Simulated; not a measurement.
# U-r2SCAN0/STO-3G run of [S3]−

Aim: the vertical doublet–quartet gap of [S3]− at U-r2SCAN0/STO-3G, from 2 runs. 

The results are computed with an electronic-structure code.

25 further runs of the same task are left out: 24 that didn't finish, 1 set aside as unsound or not needed.

**1. The system as given**

[S3]−: 3 atoms, total charge -1, spin state doublet. The shape is that of a GFN2-xTB optimisation.

Bond lengths: S1–S2 1.985 Å, S2–S3 1.983 Å. Angles: S1–S2–S3 115.4°.

**2. The energy at U-r2SCAN0/STO-3G**

in.yaml reads:

```yaml
crystal:
  periodic: [false, false, false]
  atoms:
    - {symbol: S, position_ang: [-1.117260, 0.295410, 1.265730]}
    - {symbol: S, position_ang: [0.397110, 0.584890, 0.015760]}
    - {symbol: S, position_ang: [0.720140, -0.880310, -1.281490]}
basis:
  gaussian:
    orbitals: STO-3G
total_charge: -1
magnetization:
  spin_polarized: true
  initial_magnetization: 1
hamiltonian:
  xc: {name: r2SCAN0}
accuracy: high
```

Run with:

```console
dft run in.yaml --threads 1 --pin off --max-ram 2610MiB --events-out events.jsonl --progress --plain --runs-dir runs
```

What it wrote:

```text
Warning: RAYON_NUM_THREADS=1 ignored (pool sized by the plan → 1); use --threads N
Functional definition: r2SCAN0
  name "r2SCAN0"
  parameter a = 0.25
  parameter k0 = 0.174
  parameter k1 = 0.065
  parameter a1 = 4.9479
  exchange = (1 - a)*r2scan_x(k0 = k0, k1 = k1, a1 = a1) + a*exact_x
  correlation = r2scan_c
482 factors; integrals over basis functions are off by at most 8.6e-9 eV
mean field evaluation 1: about -32137.8308 eV, gradient 1.9e1 eV
mean field evaluation 2: about -32137.6866 eV, gradient 1.9e1 eV
mean field evaluation 4: about -32141.0301 eV, gradient 3.0e-1 eV
mean field evaluation 8: about -32141.0350 eV, gradient 5.2e-3 eV
mean field evaluation 16: about -32141.0350 eV, gradient 2.0e-6 eV
mean field -32141.03502622 eV, -1181.1612512376 hartree, gradient 7.8e-8 eV, S^2 0.750254; 1 other end points of the search recorded, 0 dependent functions left out
reference -32141.03502657 eV, -1181.1612512504 hartree; 25, 24 occupied and 2, 3 virtual orbitals, 482 factors
Total energy: -32141.03502657 eV, -1181.1612512504 hartree
```

Run time: 7.2 s. Hardware: 1 thread of Arm Neoverse V1, shared host; peak memory 0.24 GiB.

**3. The quartet at the same level**

Changes to in.yaml since step 2:

```diff
@@ -7,10 +7,6 @@
 basis:
-  gaussian:
-    orbitals: STO-3G
+  gaussian: {orbitals: STO-3G}
 total_charge: -1
-magnetization:
-  spin_polarized: true
-  initial_magnetization: 1
-hamiltonian:
-  xc: {name: r2SCAN0}
+magnetization: {spin_polarized: true, initial_magnetization: 3}
+hamiltonian: {xc: {name: r2SCAN0}}
 accuracy: high
```

Run with:

```console
dft run in.yaml --threads 1 --pin off --max-ram 2610MiB --events-out events.jsonl --progress --plain --runs-dir runs
```

What it wrote:

```text
Warning: RAYON_NUM_THREADS=1 ignored (pool sized by the plan → 1); use --threads N
[... 8 set-up lines as earlier in the session ...]
482 factors; integrals over basis functions are off by at most 8.6e-9 eV
mean field evaluation 1: about -32134.3468 eV, gradient 1.2e1 eV
mean field evaluation 2: about -32134.3153 eV, gradient 1.2e1 eV
mean field evaluation 4: about -32135.7150 eV, gradient 2.3e0 eV
mean field evaluation 8: about -32135.7967 eV, gradient 7.2e-2 eV
mean field evaluation 16: about -32136.0513 eV, gradient 1.8e-1 eV
mean field evaluation 32: about -32136.1366 eV, gradient 8.7e-6 eV
mean field evaluation 64: about -32136.1317 eV, gradient 1.8e-1 eV
mean field -32136.13659563 eV, -1180.9812372338 hartree, gradient 1.1e-8 eV, S^2 3.754921; 6 other end points of the search recorded, 0 dependent functions left out
reference -32136.13659598 eV, -1180.9812372467 hartree; 26, 23 occupied and 1, 4 virtual orbitals, 482 factors
Total energy: -32136.13659598 eV, -1180.9812372467 hartree
```

Wall time 28 s (1 thread of Arm Neoverse V1, shared host); peak memory 0.25 GiB.

**4. What came out**

At U-r2SCAN0/STO-3G:

| quantity | value |
| --- | --- |
| doublet: total energy | -1181.16125 Eh |
| doublet: ⟨S²⟩ | 0.750 |
| quartet: total energy | -1180.98124 Eh |
| quartet: ⟨S²⟩ | 3.755 |
| vertical energy of the quartet above the doublet | 4.898 eV |

What this shows: At this shape the quartet lies 4.90 eV (473 kJ/mol) above the doublet. For an anion a state so high probably lies above electron detachment. In a minimal basis such a difference can be off by several eV, whatever the method.
